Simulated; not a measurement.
Species: C$_{2}$HO, charge 0, doublet. C2HO (SMILES [CH]=C=O, doublet).
B3LYP-D3(BJ)/def2-TZVP minimum from the program:
```xyz
4

C      0.2424    -0.1985    -1.2225
C     -0.0383    -0.0128     0.0205
H     -0.2306    -0.6396    -2.0763
O     -0.1243     0.2384     1.1610
```
Charge 0, spin multiplicity 2.

Property: enthalpy of formation at 298 K (by atomisation, with harmonic B3LYP-D3(BJ) thermal terms and the atoms' measured values of the G2/97 table; no spin-orbit terms), in kcal/mol. Radicals and triplets start from unrestricted determinants; spin-orbit coupling is neglected. CBS(X,Y): correlation extrapolated as X^-3, Hartree-Fock from the larger set. A bracket is a step between two methods taken in the basis named. Functionals run without relativity, which enters their misses. Double hybrids freeze cores in their MP2 part. 'core' is core correlation in cc-pwCVTZ, 'X2C' scalar relativity in cc-pVTZ-DK, both at CCSD(T). Where a partner has so few electrons that a lower coupled-cluster level is exact, that level stands in. The UHF reference of C2HO ([CH]=C=O, doublet) is spin-contaminated (<S^2> up to 0.07 over the pure value in the sets run).

Measured: 42.5 kcal/mol, 178.0 kJ/mol (Active Thermochemical Tables 1.112 (ions: stationary electron), as tabulated in the package chemicals); atomic spin-orbit terms, which the calculations lack, would raise the computed values.

### Question
How far off this value is PBE/def2-TZVPD, in which direction, and which of these levels come nearer: r2SCAN/def2-TZVPD, PBE0/def2-TZVPD, B2PLYP/def2-TZVPD, CCSD(T)/CBS(cc-pVTZ,cc-pVQZ) + core + X2C?

### Answer
PBE gives 12.9 kcal/mol, 29.6 kcal/mol below it. Errors of the others: r2SCAN/def2-TZVPD -10.7; PBE0/def2-TZVPD -8.1; B2PLYP/def2-TZVPD -0.2; CCSD(T)/CBS(cc-pVTZ,cc-pVQZ) + core + X2C 0.4; CCSD(T)/CBS(cc-pVTZ,cc-pVQZ) + [CCSDT(Q) - CCSD(T)]/cc-pVTZ + core + X2C -0.6 kcal/mol. Nearer than PBE: r2SCAN/def2-TZVPD, PBE0/def2-TZVPD, B2PLYP/def2-TZVPD, CCSD(T)/CBS(cc-pVTZ,cc-pVQZ) + core + X2C, CCSD(T)/CBS(cc-pVTZ,cc-pVQZ) + [CCSDT(Q) - CCSD(T)]/cc-pVTZ + core + X2C.
